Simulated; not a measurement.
Input file:

```yaml
crystal:
  periodic: [false, false, false]
  atoms:
    - {symbol: W, position_ang: [0.000000, 0.000000, 0.148696]}
    - {symbol: C, position_ang: [0.000000, 0.000000, -1.863310]}
    - {symbol: H, position_ang: [0.000000, -0.917554, -2.458762]}
    - {symbol: H, position_ang: [0.000000, 0.917554, -2.458762]}
basis:
  gaussian: {orbitals: def2-SVP}
total_charge: 1
magnetization: {spin_polarized: false, initial_magnetization: 5}
correlation: {active_space: {window: {electrons: 7, orbitals: 7}, places: [1, 2]}}
```

```sh
$ dft run in.yaml --threads 1 --pin off --events-out ev --progress --plain --max-ram 2393MiB
```

**Question.** One thing in this input was set wrong on purpose, beside settings that are merely unusual. What is the gravest fault, and what does the program do?

**Answer.** Two definitions of the active space. How the run ends: refused.
```
Error: invalid value for `correlation.active_space`: name one of window, places and ras
```

Run time: the calculation behind this (4 atoms in its input) lasted 0.03 s of wall time on one thread of Intel Xeon at 2.6 GHz. The host was shared, and the program was a development build.
